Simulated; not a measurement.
Elastic constant C12 (GPa) of solids drawn from the class of intermetallic compounds, at two levels: LDA (plane waves, PAW), and PBEsol (plane waves, PAW). For the L1₀ solids, C12 refers to the axes of the two-atom primitive tetragonal cell, which are turned by 45° about c from those of the usual four-atom CuAu-type cell; in the latter axes C12 has another value.

```json
[
 {"solid": "L1₀ (CuAu-type) FePt", "LDA": "95.7", "PBEsol": "?"},
 {"solid": "L1₀ (CuAu-type) TiAl", "LDA": "74.7", "PBEsol": "68.4"},
 {"solid": "CsCl-type RuAl", "LDA": "170", "PBEsol": "160"},
 {"solid": "antifluorite Mg2Ge", "LDA": "24.4", "PBEsol": "22.3"},
 {"solid": "L1₂ (Cu3Au-type) Al3Sc", "LDA": "44.4", "PBEsol": "42.4"},
 {"solid": "CsCl-type CuZn", "LDA": "148", "PBEsol": "131"},
 {"solid": "L1₂ (Cu3Au-type) Cu3Au", "LDA": "166", "PBEsol": "148"},
 {"solid": "fluorite AuAl2", "LDA": "101", "PBEsol": "95.9"},
 {"solid": "fluorite PtAl2", "LDA": "121", "PBEsol": "116"},
 {"solid": "CsCl-type PdIn", "LDA": "140", "PBEsol": "126"}
]
```

Question: Estimate the withheld PBEsol value from the other rows.

Answer: One way: carry over the typical ratio. The ratios PBEsol / LDA of the other rows, in order: 0.885, 0.892, 0.900, 0.914, 0.916, 0.941, 0.950, 0.955, 0.959; median 0.916. L1₀ (CuAu-type) FePt: 95.7 × 0.916 = 87.7 GPa; the run gives 85.1 GPa. The ratios spread from 0.885 to 0.959, so such an estimate is rough.

Over all 10 rows PBEsol is the larger in 0.

The program's runs of these crystals have no spin polarisation, but for L1₀ (CuAu-type) FePt.

Density-functional runs with spin start from parallel moments for L1₀ (CuAu-type) FePt.

Spin–orbit coupling is left out, also for the solids with elements from indium on (L1₀ (CuAu-type) FePt, L1₂ (Cu3Au-type) Cu3Au, fluorite AuAl2, fluorite PtAl2, CsCl-type PdIn); its size isn't shown.

Each level is taken at its own relaxed cell. The program's density-functional and Hartree–Fock values are scalar-relativistic unless marked +SOC, with PAW data made under PBE.

The program is a first-principles code.
